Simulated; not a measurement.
Final energies of CH2O (C=O) in kcal/mol relative to the state "singlet", each level at its own relaxed geometry (unnamed code in def2-TZVP; correlated levels with the program's default frozen cores; open shells unrestricted; singlets unrestricted at PBE, unrestricted at r2SCAN, unrestricted at B3LYP (VWN5), unrestricted at PBE0, unrestricted at CCSD(T)). These are local relaxations, not a global search.

The multiplicity alone is fixed; the levels may sit in different spatial states of the open shells.

CCSD(T) started from a stationary point reached with PBE0/def2-TZVP, and so inherits that basin.

The structure taken as zero, at frozen-core CCSD(T)/def2-TZVP:

```xyz
4

C     -0.0107     0.0012     0.0000
O      1.1914    -0.1320    -0.0007
H     -0.6938    -0.8683     0.0039
H     -0.4869     0.9992    -0.0032
```
Charge 0, spin multiplicity 1.

```json
[
 {"state": "singlet", "ends at CCSD(T) as": "bonds of the start (C2v)", "PBE": "0.0", "r2SCAN": "0.0", "B3LYP (VWN5)": "0.0", "PBE0": "0.0", "CCSD(T)": "0.0"},
 {"state": "triplet", "ends at CCSD(T) as": "bonds of the start (Cs)", "PBE": "67.6", "r2SCAN": "62.8", "B3LYP (VWN5)": "67.6", "PBE0": "66.0", "CCSD(T)": "___"}
]
```

Estimate the withheld CCSD(T) energies.


- triplet, CCSD(T): 73.3
